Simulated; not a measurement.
Molecule: H4Si2OCl, charge 0, multiplicity 2. SMILES: Cl[SiH]O[SiH3]
Geometry: optimised at B3LYP-D3(BJ)/def2-TZVP.

Wanted: enthalpy of formation at 298 K, in kcal/mol. Terms: six Cartesian d functions in 6-31G* and its kin unless marked 5d; spin-orbit terms left out; frozen cores in correlated levels; no dispersion term unless named; non-relativistic; UHF or UKS for open shells. CBS marks a two-point X^-3 extrapolation of the correlation energy; Hartree-Fock from the larger set. Ab initio and DFT rows: single points at B3LYP-D3(BJ) geometries, with unscaled harmonic terms from B3LYP/6-31G* at its own minima, enthalpies of formation by atomisation with measured atoms.

```csv
species,coefficient,"E at MP2/6-31G*, Eh","E at PBE0/def2-TZVPD, Eh","H(298 K) - E, kcal/mol"
[SiH3]O[SiH]Cl,+1,-1115.04545,-1116.48584,29.75
Cl atom,-1,-459.55243,-459.99797,-
H atom,-4,-0.49823,-0.50104,-
O atom,-1,-74.88004,-75.01925,-
Si atom,-2,-288.87203,-289.24952,-
```

The atoms take no thermal term, since their enthalpies of formation at 0 K are used: the result is the sum of coefficient times E, plus the molecule's thermal term, plus number times (enthalpy of formation minus H(298) - H(0)) over the atoms. Measured values of the atoms (G2/97 table in ASE), kcal/mol:

| atom | number | enthalpy of formation of the gas at 0 K | H(298) - H(0) of the element's standard state |
|---|---|---|---|
| Cl | 1 | 28.59 | 1.10 |
| H | 4 | 51.63 | 1.01 |
| O | 1 | 58.99 | 1.04 |
| Si | 2 | 106.60 | 0.76 |

Coupled cluster is a level with limits of its own, used here on species with T1 under 0.025 (0.045 for open shells) and stable references: CCSD(T)/CBS(aug-cc-pV(T+d)Z,aug-cc-pV(Q+d)Z). Value to compare with, CCSD(T)/CBS(aug-cc-pV(T+d)Z,aug-cc-pV(Q+d)Z): -93.4 kcal/mol. 1 Eh = 627.5095 kcal/mol.

Problem. Work the quantity out at each level, and compare with CCSD(T)/CBS(aug-cc-pV(T+d)Z,aug-cc-pV(Q+d)Z).

Solution. 
- MP2/6-31G*: the sum of coefficient times E is -0.87600 Eh, or -549.70 kcal/mol; the thermal terms add 29.75; the atoms' measured terms add 499.60. Result: -20.3 kcal/mol. Its difference against CCSD(T)/CBS(aug-cc-pV(T+d)Z,aug-cc-pV(Q+d)Z) is 73.1 kcal/mol.
- PBE0/def2-TZVPD: the sum of coefficient times E is -0.96542 Eh, or -605.81 kcal/mol; the thermal terms add 29.75; the atoms' measured terms add 499.60. Result: -76.5 kcal/mol. Its difference against CCSD(T)/CBS(aug-cc-pV(T+d)Z,aug-cc-pV(Q+d)Z) is 16.9 kcal/mol.
